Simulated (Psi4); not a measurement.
**wB97M-V/6-31G(d) (spherical functions) run of C4H8S2 (1,3-dithiane)**

Aim: the vertical ionisation energy of C4H8S2 (1,3-dithiane) at wB97M-V/6-31G* (spherical functions), from 2 runs. 

The calculation is run with Psi4 1.11.

1 further run of the same task is left out (set aside as unsound or not needed).

**1. The system as given**

The species is C4H8S2 (14 atoms), meant as a singlet with charge 0. SMILES: `C1CSCSC1`. Geometry: relaxed at PBE0-D4/def2-TZVP. This is one conformer, not always the lowest.

Bond lengths: C1–C2 1.519 Å, C2–S3 1.805 Å, S3–C4 1.798 Å, C4–S5 1.798 Å, C1–C6 1.519 Å, S5–C6 1.805 Å, C1–H7 1.093 Å, C1–H8 1.097 Å, C2–H9 1.096 Å, C2–H10 1.092 Å, C4–H11 1.094 Å, C4–H12 1.091 Å, C6–H13 1.092 Å, C6–H14 1.096 Å. Some angles: C1–C2–S3 114.2°, C2–C1–C6 113.4°, C2–S3–C4 98.6°, S3–C4–S5 115.1°, C4–S5–C6 98.6°, C1–C6–S5 114.2°, C1–C2–H9 110.5°, C1–C2–H10 110.6°, S3–C2–H9 109.0°, S3–C2–H10 104.9°.

**2. A single-point energy at wB97M-V/6-31G(d) (spherical functions)**

File job.inp:

```
memory 2200 MB

molecule system {
  C      1.256860     0.040180    -0.196830
  C      0.416360     1.305280    -0.170760
  S     -1.126430     1.188800    -1.099580
  C     -1.858430    -0.204000    -0.228720
  S     -0.906090    -1.728350    -0.288060
  C      0.600660    -1.134640     0.508000
  H      1.481600    -0.230780    -1.231840
  H      2.209460     0.251520     0.304210
  H      0.189930     1.594840     0.861300
  H      0.957770     2.135640    -0.628470
  H     -2.054570     0.070550     0.811470
  H     -2.814020    -0.410640    -0.712050
  H      1.269940    -1.997210     0.521250
  H      0.376950    -0.881190     1.550100
  symmetry c1
}

set basis 6-31G*
set reference rks
set puream true
set e_convergence 1e-09
set d_convergence 1e-08
set scf_type pk
set dft_radial_points 99
set dft_spherical_points 590

e_tot, wfn = energy("wb97m-v", return_wfn=True)
```

On the command line:

```sh
$ psi4 -n 1 job.inp job.out
```

job.out:

```text
[...]
  Running in c1 symmetry.
[...]
  Nuclear repulsion =  379.740440734128413
[...]
  Multiplicity = 1
[...]
  Nalpha       = 32
  Nbeta        = 32
[...]
    Number of basis functions: 108
[...]
   @RKS iter   1:  -953.33321276096001   -1.74240e-01   4.16990e-03 DIIS/ADIIS
[...]
   @RKS iter  12:  -953.45723007518257   -4.20641e-12   2.34464e-09 DIIS
[...]
    Orbital Energies [Eh]
    ---------------------
    Doubly Occupied:
       1A    -89.173415     2A    -89.173410     3A    -10.401378
       4A    -10.381530     5A    -10.381506     6A    -10.361676
       7A     -8.108454     8A     -8.108444     9A     -6.019019
      10A     -6.018995    11A     -6.015652    12A     -6.015640
      13A     -6.008889    14A     -6.008882    15A     -0.975413
      16A     -0.893639    17A     -0.889126    18A     -0.750054
      19A     -0.746885    20A     -0.672635    21A     -0.594122
      22A     -0.563429    23A     -0.539421    24A     -0.537401
      25A     -0.505686    26A     -0.478626    27A     -0.469529
      28A     -0.454753    29A     -0.400349    30A     -0.398244
      31A     -0.322458    32A     -0.304779
[...]
  @RKS Final Energy:  -953.45723007518257
   => Energetics <=
    Nuclear Repulsion Energy =            379.7404407341284127
    One-Electron Energy =               -2065.6834541682219424
    Two-Electron Energy =                 788.9051619722667965
    DFT Exchange-Correlation Energy =     -56.6676888289835290
    Empirical Dispersion Energy =           0.0000000000000000
    VV10 Nonlocal Energy =                  0.2483102156276178
    Total Energy =                       -953.4572300751825651
[...]
 Multipole Moments:
 ------------------------------------------------------------------------------------
     Multipole            Electronic (a.u.)      Nuclear  (a.u.)        Total (a.u.)
 ------------------------------------------------------------------------------------
 L = 1.  Multiply by 2.5417464519 to convert [e a0] to [Debye]
 Dipole X            :         -4.6048561            5.1357022            0.5308461
 Dipole Y            :         -1.3023505            1.5318893            0.2295387
 Dipole Z            :         -3.4312926            4.1122586            0.6809661
 Magnitude           :                                                    0.8934206
[...]
```

Wall time 7 min (1 thread of AMD EPYC 7B13 (Zen 3), shared host); peak memory 1.2 GiB.

**3. The doublet cation**

File input.dat:

```
memory 2.2 GB

molecule {
  1 2
  C
  C 1 r2
  S 2 r3 1 a3
  C 3 r4 2 a4 1 d4
  S 4 r5 3 a5 2 d5
  C 1 r6 2 a6 3 d6
  H 1 r7 6 a7 5 d7
  H 1 r8 7 a8 6 d8
  H 2 r9 1 a9 7 d9
  H 2 r10 9 a10 1 d10
  H 4 r11 3 a11 2 d11
  H 4 r12 11 a12 5 d12
  H 6 r13 1 a13 7 d13
  H 6 r14 13 a14 1 d14

  r2 = 1.519078
  r3 = 1.804571
  a3 = 114.23269
  r4 = 1.798364
  a4 = 98.55358
  d4 = 58.39864
  r5 = 1.798365
  a5 = 115.14727
  d5 = -60.2457
  r6 = 1.519074
  a6 = 113.39725
  d6 = -65.77486
  r7 = 1.09324
  a7 = 109.65724
  d7 = -57.16678
  r8 = 1.096883
  a8 = 107.5584
  d8 = 117.43685
  r9 = 1.095565
  a9 = 110.52611
  d9 = -179.51067
  r10 = 1.091843
  a10 = 107.24087
  d10 = -120.63167
  r11 = 1.093546
  a11 = 109.82728
  d11 = 64.33496
  r12 = 1.090624
  a12 = 108.1774
  d12 = 116.19801
  r13 = 1.091851
  a13 = 110.5984
  d13 = 60.90288
  r14 = 1.095562
  a14 = 107.24073
  d14 = -120.58678
  symmetry c1
}

set basis 6-31G*
set reference uks
set puream true
set e_convergence 1e-09
set d_convergence 1e-08
set scf_type pk
set dft_radial_points 99
set dft_spherical_points 590
set maxiter 100

energy_value = energy("wb97m-v")
```

On the command line:

```sh
$ psi4 input.dat output.dat -n 1
```

output.dat:

```text
[...]
  Running in c1 symmetry.
[...]
  Nuclear repulsion =  379.740404474606294
[...]
  Multiplicity = 2
[...]
  Nalpha       = 32
  Nbeta        = 31
[...]
    Number of basis functions: 108
[...]
   @UKS iter   1:  -953.05007733122693    1.08894e-01   3.81847e-03 DIIS/ADIIS
[...]
   @UKS iter  15:  -953.14832444736817   -1.04592e-11   5.59664e-09 DIIS
[...]
   @S^2 Observed:                7.570320986E-01
[...]
    Orbital Energies [Eh]
    ---------------------
    Alpha Occupied:
       1A    -89.431607     2A    -89.431602     3A    -10.608804
       4A    -10.574198     5A    -10.574174     6A    -10.550560
       7A     -8.363822     8A     -8.363811     9A     -6.274875
      10A     -6.274844    11A     -6.270232    12A     -6.270218
      13A     -6.267758    14A     -6.267758    15A     -1.194230
      16A     -1.112248    17A     -1.096124    18A     -0.957593
      19A     -0.955535    20A     -0.872060    21A     -0.789533
      22A     -0.762839    23A     -0.738739    24A     -0.735764
      25A     -0.716902    26A     -0.692657    27A     -0.668746
      28A     -0.642129    29A     -0.616094    30A     -0.606387
      31A     -0.556777    32A     -0.550854
[...]
  @UKS Final Energy:  -953.14832444736817
   => Energetics <=
    Nuclear Repulsion Energy =            379.7404044746062937
    One-Electron Energy =               -2051.6718118802355093
    Two-Electron Energy =                 775.0387696432751454
    DFT Exchange-Correlation Energy =     -56.5018547474908459
    Empirical Dispersion Energy =           0.0000000000000000
    VV10 Nonlocal Energy =                  0.2461680624766935
    Total Energy =                       -953.1483244473681680
  UHF NO Occupations:
  HONO-2 :   30  A 1.9998395
  HONO-1 :   31  A 1.9969907
[...]
 Multipole Moments:
 ------------------------------------------------------------------------------------
     Multipole            Electronic (a.u.)      Nuclear  (a.u.)        Total (a.u.)
 ------------------------------------------------------------------------------------
 L = 1.  Multiply by 2.5417464519 to convert [e a0] to [Debye]
 Dipole X            :         -0.0937883            0.4609297            0.3671414
 Dipole Y            :         -5.9431907            6.5715037            0.6283130
 Dipole Z            :          1.5458027           -1.4952211            0.0505817
 Magnitude           :                                                    0.7294714
[...]
```

Run time: 9.5 min. Hardware: 1 thread of AMD EPYC 7B13 (Zen 3), shared host; peak memory 1.2 GiB.

**4. Outcome**

Level: wB97M-V/6-31G* (spherical functions).

| quantity | value |
| --- | --- |
| singlet C4H8S2: total energy | -953.45723 Eh |
| singlet C4H8S2: dipole moment | 2.27 D |
| singlet C4H8S2: HOMO energy | -8.29 eV |
| singlet C4H8S2: LUMO energy | 2.89 eV |
| singlet C4H8S2: HOMO–LUMO gap | 11.18 eV |
| doublet cation: total energy | -953.14832 Eh |
| doublet cation: HOMO energy (highest over α and β) | -13.80 eV |
| doublet cation: LUMO energy (lowest over α and β) | -8.51 eV |
| doublet cation: ⟨S²⟩ | 0.757 |
| vertical ionisation energy (to the doublet cation) | 8.406 eV |

**Reading.** Removing an electron at fixed nuclei costs 8.41 eV (811 kJ/mol). The negative HOMO energy of the first species, 8.29 eV, lies 0.11 eV below that difference.
